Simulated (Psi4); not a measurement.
**NClO (nitrosyl chloride): r2SCAN/aug-pcseg-0 (sweep point 1)**

What is the vertical singlet–triplet gap of NClO (nitrosyl chloride) at r2SCAN/aug-pcseg-0 (sweep point 1)? 

Program for the calculation: Psi4 1.11.

## (1) The structure to begin with

NClO: 3 atoms, total charge 0, spin state singlet. SMILES: `O=NCl`. The coordinates come from a PBE0-D4/def2-TZVP relaxation.

Bond lengths: O1–N2 1.127 Å, N2–Cl3 1.944 Å. Angles: O1–N2–Cl3 113.9°.

## (2) The energy at r2SCAN/aug-pcseg-0 (sweep point 1)

clno.inp

```
memory 1.6 GB

molecule {
  O      1.88987730    -0.63935104     0.97109246
  N      0.09836024    -1.13298530    -0.06772778
  Cl    -1.98823755     1.77237413    -0.90336468
  units bohr
  symmetry c1
}

set basis aug-pcseg-0
set reference rks
set puream true
set scf_type pk
set dft_radial_points 99
set dft_spherical_points 590

energy('r2scan')
```

The run is started by

```
psi4 -i clno.inp -o clno.out -n 1
```

clno.out:

```text
[...]
  Running in c1 symmetry.
[...]
  Nuclear repulsion =   86.249462504847045
[...]
  Multiplicity = 1
[...]
  Nalpha       = 16
  Nbeta        = 16
[...]
    Number of basis functions: 43
[...]
   @RKS iter   1:  -589.02406513145741   -8.35144e-02   7.85420e-03 ADIIS/DIIS
[...]
   @RKS iter   9:  -589.06752267233753   -1.81444e-09   9.16251e-08 DIIS
[...]
    Orbital Energies [Eh]
    ---------------------
    Doubly Occupied:
       1A   -101.187302     2A    -19.169905     3A    -14.422791
       4A     -9.275826     5A     -7.153627     6A     -7.145730
       7A     -7.142798     8A     -1.347843     9A     -0.814807
      10A     -0.671862    11A     -0.567065    12A     -0.563204
      13A     -0.516122    14A     -0.322147    15A     -0.311824
      16A     -0.297994
[...]
  @RKS Final Energy:  -589.06752267233753
   => Energetics <=
    Nuclear Repulsion Energy =             86.2494625048470454
    One-Electron Energy =                -981.1803414962224679
    Two-Electron Energy =                 349.1889527345834949
    DFT Exchange-Correlation Energy =     -43.3255964155456752
    Empirical Dispersion Energy =           0.0000000000000000
    VV10 Nonlocal Energy =                  0.0000000000000000
    Total Energy =                       -589.0675226723375317
[...]
 Multipole Moments:
 ------------------------------------------------------------------------------------
     Multipole            Electronic (a.u.)      Nuclear  (a.u.)        Total (a.u.)
 ------------------------------------------------------------------------------------
 L = 1.  Multiply by 2.5417464519 to convert [e a0] to [Debye]
 Dipole X            :         -0.2897968            0.7519124            0.4621156
 Dipole Y            :          0.1822767           -0.5940577           -0.4117810
 Dipole Z            :          0.0000000           -0.0000000            0.0000000
 Magnitude           :                                                    0.6189624
[...]
```

Run time: 8.7 s. Hardware: 1 thread of Intel Xeon at 2.70GHz, shared host; peak memory 0.67 GiB.

## (3) The triplet

input.in

```
memory 1600 MB

molecule geom {
  0 3
  O      1.88987730    -0.63935104     0.97109246
  N      0.09836024    -1.13298530    -0.06772778
  Cl    -1.98823755     1.77237413    -0.90336468
  units au
  symmetry c1
}

set basis aug-pcseg-0
set reference uks
set puream true
set scf_type pk
set dft_radial_points 99
set dft_spherical_points 590
set maxiter 100

energy("r2scan")
print_variables()
```

The run is started by

```
psi4 -i input.in -o input.out -n 1
```

input.out:

```text
[...]
  Running in c1 symmetry.
[...]
  Nuclear repulsion =   86.249462504847045
[...]
  Multiplicity = 3
[...]
  Nalpha       = 17
  Nbeta        = 15
[...]
    Number of basis functions: 43
[...]
   @UKS iter   1:  -588.92003662572745    2.05141e-02   9.26628e-03 ADIIS/DIIS
[...]
   @UKS iter  10:  -588.99249137385902   -5.66911e-09   1.44320e-07 DIIS
[...]
   @S^2 Observed:                2.006661435E+00
[...]
    Orbital Energies [Eh]
    ---------------------
    Alpha Occupied:
       1A   -101.232782     2A    -19.137692     3A    -14.364303
       4A     -9.318383     5A     -7.205683     6A     -7.184646
       7A     -7.184405     8A     -1.314307     9A     -0.845624
      10A     -0.673981    11A     -0.563416    12A     -0.555157
      13A     -0.515137    14A     -0.347528    15A     -0.341852
      16A     -0.337784    17A     -0.210614
    Alpha Virtual:
      18A     -0.135371    19A      0.058446    20A      0.099420
      21A      0.120591    22A      0.121610    23A      0.143728
      24A      0.170087    25A      0.173480    26A      0.218856
[...]
  @UKS Final Energy:  -588.99249137385902
   => Energetics <=
    Nuclear Repulsion Energy =             86.2494625048470454
    One-Electron Energy =                -981.0809430002050249
    Two-Electron Energy =                 349.2141838504285261
    DFT Exchange-Correlation Energy =     -43.3751947289296425
    Empirical Dispersion Energy =           0.0000000000000000
    VV10 Nonlocal Energy =                  0.0000000000000000
    Total Energy =                       -588.9924913738590249
[...]
 Multipole Moments:
 ------------------------------------------------------------------------------------
     Multipole            Electronic (a.u.)      Nuclear  (a.u.)        Total (a.u.)
 ------------------------------------------------------------------------------------
 L = 1.  Multiply by 2.5417464519 to convert [e a0] to [Debye]
 Dipole X            :         -0.7877535            0.7519124           -0.0358411
 Dipole Y            :          0.5639023           -0.5940577           -0.0301555
 Dipole Z            :          0.0000000           -0.0000000            0.0000000
 Magnitude           :                                                    0.0468395
[...]
```

Wall time 15 s (1 thread of Intel Xeon at 2.70GHz, shared host); peak memory 0.67 GiB.

## (4) What came out

Level: r2SCAN/aug-pcseg-0 (sweep point 1).

```
                                        quantity          value
                           singlet: total energy  -589.06752 Eh
                          singlet: dipole moment         1.57 D
                            singlet: HOMO energy       -8.11 eV
                            singlet: LUMO energy       -5.41 eV
                          singlet: HOMO–LUMO gap        2.70 eV
                           triplet: total energy  -588.99249 Eh
                          triplet: dipole moment         0.12 D
     triplet: HOMO energy (highest over α and β)       -5.73 eV
                                   triplet: ⟨S²⟩          2.007
vertical energy of the triplet above the singlet       2.042 eV
```

At this shape the triplet lies 2.04 eV (47 kcal/mol) above the singlet.
